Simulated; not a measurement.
# Cubic perovskite KNbO3 (cubic high-temperature phase)

These are PBE (plane waves, PAW) values and carry that method's errors.

Numerical settings: plane-wave cutoff 520 eV, 8×8×8 k mesh, Fermi–Dirac smearing 0.01 eV, no spin polarisation, scalar-relativistic PAW data made under PBE.

Cell: measured lattice: a = 4.0200 Å, b = 4.0200 Å, c = 4.0200 Å, α = 90.00°, β = 90.00°, γ = 90.00°.

```
Item                                          Result
-------------------------------------------  -------
band gap                                     1.54 eV
smallest direct gap on the k points sampled  2.19 eV
```

Note: held by symmetry at 0 K, a high-temperature phase can be a saddle point; cell and atoms aren't relaxed at this level (pressure 0.9 GPa).

Spin–orbit coupling is not included.

Computed values are for the static lattice.
